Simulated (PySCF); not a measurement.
# HOF (SMILES OF) at 6 levels

We compute a comparison of 6 runs (B3LYP/6-31G*, BHLYP/aug-cc-pVTZ, PBE0/aug-cc-pVTZ, TPSS/aug-cc-pVTZ, revPBE/aug-cc-pVTZ, wB97X/aug-cc-pVTZ) of HOF. 

The results are computed with PySCF 2.14.0.

1 further run of the same task is left out (set aside as unsound or not needed).

## 1. Starting point

HOF has 3 atoms, charge 0, and is taken as a singlet. As SMILES, `OF`. One bond was lengthened or shortened from a relaxed shape.

Bond lengths: O1–F2 1.406 Å, O1–H3 1.115 Å. Angles: F2–O1–H3 99.1°.

## 2. A single-point energy at B3LYP/6-31G(d) (spherical functions) (run 1)

Contents of start.xyz:

```xyz
3

O      0.526465    -0.121265     0.279571
F     -0.126035     1.103695     0.052261
H     -0.208690    -0.804280    -0.205350
```

Contents of input.py:

```python
from pyscf import gto, dft

mol = gto.Mole()
mol.atom = 'start.xyz'
mol.max_memory = 1860
mol.basis = '6-31g*'
mol.verbose = 3
mol.build()

ks = dft.RKS(mol, xc='b3lyp')
ks.conv_tol = 1e-10
ks.grids.level = 5
ks.kernel()
if not ks.converged:
    ks = ks.newton().run(ks.mo_coeff, ks.mo_occ)

e_tot = ks.e_tot
print('Final energy', e_tot)
```

The run is started by

```
OMP_NUM_THREADS=1 python input.py
```

Log:

```text
converged SCF energy = -175.507043438365
Final energy -175.50704343836463
```

Wall time 2.7 s (1 thread of Arm Neoverse V2, shared host); peak memory 0.2 GiB.

## 3. The energy at BHLYP/aug-cc-pVTZ (run 2)

start.xyz is that of step 2.

Contents of input.py:

```python
from pyscf import gto, dft

mol = gto.Mole()
mol.atom = 'start.xyz'
mol.spin = 0
mol.verbose = 3
mol.max_memory = 1860
mol.basis = 'aug-cc-pvtz'
mol.build()

calc0 = dft.RKS(mol)
calc0.xc = 'bhandhlyp'
calc0.grids.level = 5
calc0.conv_tol = 1e-10
calc0.kernel()
if not calc0.converged:
    calc0 = calc0.newton().run(calc0.mo_coeff, calc0.mo_occ)

e_tot = calc0.e_tot
print('Final energy', e_tot)
```

The run is started by

```
OMP_NUM_THREADS=1 python input.py
```

Log:

```text
converged SCF energy = -175.5108007756
Final energy -175.5108007756004
```

It took 17 s on 1 thread of Arm Neoverse V2, shared host; peak memory 0.58 GiB.

Run 3 isn't shown in full; the table further down has it.

## 4. The energy at TPSS/aug-cc-pVTZ (run 4)

Contents of run.py:

```python
from pyscf import gto, dft

molecule = gto.M(
    atom=[
    ('O', (0.526465, -0.121265, 0.279571)),
    ('F', (-0.126035, 1.103695, 0.052261)),
    ('H', (-0.208690, -0.804280, -0.205350)),
],
    basis='aug-cc-pvtz',
    spin=0,
    verbose=3,
    max_memory=1860,
)

mf = dft.RKS(molecule)
mf.xc = 'tpss'
mf.grids.level = 5
mf.conv_tol = 1e-10
mf.kernel()
if not mf.converged:
    mf = mf.newton().run(mf.mo_coeff, mf.mo_occ)

e_tot = mf.e_tot
print('Final energy', e_tot)
```

The run is started by

```
OMP_NUM_THREADS=1 python run.py
```

Log:

```text
converged SCF energy = -175.618337097656
Final energy -175.61833709765628
```

Wall time 32 s (1 thread of Arm Neoverse V2, shared host); peak memory 0.63 GiB.

Run 5 isn't shown in full; the table further down has it.

## 5. A single-point energy at wB97X/aug-cc-pVTZ (run 6)

run.py, as its differences from that of step 4:

```diff
@@ -2,3 +2,3 @@
 
-molecule = gto.M(
+system = gto.M(
     atom=[
@@ -8,12 +8,11 @@
 ],
-    basis='aug-cc-pvtz',
-    spin=0,
+    charge=0,
     verbose=3,
     max_memory=1860,
+    basis='aug-cc-pvtz',
 )
 
-mf = dft.RKS(molecule)
-mf.xc = 'tpss'
+mf = dft.RKS(system, xc='wb97x')
+mf.conv_tol = 1e-10
 mf.grids.level = 5
-mf.conv_tol = 1e-10
 mf.kernel()
```

The run is started by

```
OMP_NUM_THREADS=1 python run.py
```

Log:

```text
converged SCF energy = -175.552040797958
Final energy -175.55204079795803
```

It took 28 s on 1 thread of Arm Neoverse V2, shared host; peak memory 0.58 GiB.

## 6. Overview of the runs

```
run                               level  energy (Eh)  dipole moment (D)  HOMO energy (eV)  LUMO energy (eV)  wall time
  1  B3LYP/6-31G* (spherical functions)  -175.507043               2.05             -8.11             -0.64      2.7 s
  2                   BHLYP/aug-cc-pVTZ  -175.510801               2.16            -11.21             -0.43       17 s
  3                    PBE0/aug-cc-pVTZ  -175.420820               2.03             -9.10             -1.20       12 s
  4                    TPSS/aug-cc-pVTZ  -175.618337               1.94             -7.21             -2.51       32 s
  5                  revPBE/aug-cc-pVTZ  -175.551501               1.89             -6.99             -2.67       20 s
  6                   wB97X/aug-cc-pVTZ  -175.552041               2.06            -11.70              0.76       28 s
```

## 7. Outcome

| quantity | value |
| --- | --- |
| run 6: total energy | -175.55204 Eh |
| run 6: dipole moment | 2.06 D |
| run 6: HOMO energy | -11.70 eV |
| run 6: LUMO energy | 0.76 eV |
| run 6: HOMO–LUMO gap | 12.45 eV |

What this shows: The dipole moment (its size) runs from 1.89 D (revPBE/aug-cc-pVTZ) to 2.16 D (BHLYP/aug-cc-pVTZ). The HOMO–LUMO gap runs from 4.33 eV (revPBE/aug-cc-pVTZ) to 12.45 eV (wB97X/aug-cc-pVTZ). Totals of different functionals can't be ranked against each other. All runs together took 1.9 min, the longest 32 s.
